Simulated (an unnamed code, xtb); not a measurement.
Molecule: SiH$_{4}$ (charge 0, triplet). 
Structure (B3LYP-D3(BJ)/def2-TZVP (unnamed code) minimum search):
```
Si
H 1 1.5497
H 1 1.5497 2 85.01
H 1 1.5497 2 85.01 3 -147.14
H 1 1.5497 2 145.69 3 -73.57
```
Charge 0, spin multiplicity 3.

Harmonic wavenumbers from GFN2-xTB (xtb, at its own minimum), cm⁻¹: 119, 593, 640, 640, 1205, 1687, 2020, 2022, 2090.

### Question
Give the harmonic wavenumbers at B3LYP-D3(BJ)/def2-TZVP (unnamed code, finite differences of forces, unscaled).

### Answer
140, 140, 504, 728, 1064, 1597, 1803, 1803, 1897 cm⁻¹. Zero-point energy 13.8 kcal/mol.

### Question
From these and the geometry, give the ideal-gas thermochemistry at 298.15 K and 1 atm (rigid rotor, harmonic oscillator).

### Answer
Point group C4v, rotational symmetry number 4. Rotational constants 98, 98, 57.16 GHz. S(trans) 36.33, S(rot) 14.27, S(vib) 6.62, S(elec, spin only) 2.18, S 59.4 cal/(mol K). H(298) - H(0) 3.42 kcal/mol; G - E(el) -0.5 kcal/mol.
